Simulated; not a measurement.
Input file for the program: R-CCSD(T)/aug-cc-pV(T+d)Z on H2S (SMILES S) with ghost functions, monomers drawn apart or pushed together. Files ending in .json are basis or fitting sets from the Basis Set Exchange.

Input:
```yaml
crystal:
  periodic: [false, false, false]
  atoms:
    - {symbol: S, position_ang: [0.63411166, -1.26095888, 3.18178226]}
    - {symbol: H, position_ang: [0.05599704, -0.45633517, 4.08938845]}
    - {symbol: H, position_ang: [-0.48474852, -1.98673925, 3.01814503]}
basis:
  gaussian:
    orbitals: aug-cc-pV_T+d_Z.json
    ghost_atoms:
      - {symbol: F, position_ang: [-0.32197108, 1.22989124, 0.10261259]}
      - {symbol: H, position_ang: [-0.03851373, 0.65189799, 0.78659770]}
magnetization: {spin_polarized: false}
correlation: {method: ccsd_t, electrons: outside_noble_gas}
scf: {lower_state_search: off}
```

Output:

```
WARN dft: RAYON_NUM_THREADS=2 ignored (pool sized by the plan → 2); use --threads N
Functional definition: HF
these checks for a lower state are left out or cut short: stability, starts, cluster_reference, orbital_swaps, neighbouring_geometries, increment
integrals: 0.50 GiB planned
977 factors; integrals over basis functions are off by at most 1.1e-3 eV
mean field: 0.34 GiB planned
mean field evaluation 1: about -10849.0313 eV, gradient 1.1e1 eV
mean field evaluation 2: about -10849.0328 eV, gradient 1.1e1 eV
mean field evaluation 4: about -10849.5960 eV, gradient 1.4e0 eV
mean field evaluation 8: about -10849.6111 eV, gradient 2.6e-5 eV
mean field -10849.61109134 eV, -398.7158534761 hartree, gradient 2.7e-6 eV, S^2 0.000000; 0 other end points of the search recorded, 0 dependent functions left out
5 core orbitals not correlated
reference -10849.61109134 eV, -398.7158534761 hartree; 4, 4 occupied and 161, 161 virtual orbitals, 977 factors
second order -5.31347357 eV of doubles, -0.00000000 eV of singles
coupled cluster: 1.29 GiB planned
cycle   1  -5.78523341 eV  change   -4.7e-1 eV  update   5.0e-2
cycle   2  -5.95589296 eV  change   -1.7e-1 eV  update   1.6e-2
cycle   3  -5.96683818 eV  change   -1.1e-2 eV  update   4.3e-3
cycle   4  -5.96586088 eV  change    9.8e-4 eV  update   1.3e-3
cycle   5  -5.96538522 eV  change    4.8e-4 eV  update   3.2e-4
cycle   6  -5.96531262 eV  change    7.3e-5 eV  update   1.1e-4
cycle   7  -5.96531533 eV  change   -2.7e-6 eV  update   3.4e-5
cycle   8  -5.96531530 eV  change    2.3e-8 eV  update   1.2e-5
cycle   9  -5.96531260 eV  change    2.7e-6 eV  update   3.9e-6
perturbative correction -0.23732910 eV, -0.0087216836 hartree
Total energy: -10855.81373304 eV, -398.9437963544 hartree
Checks for a lower state left out: stability, starts, cluster_reference, orbital_swaps, neighbouring_geometries, increment
```

Self-consistency was reached.

Cost: about 15 core-seconds (a rough figure).
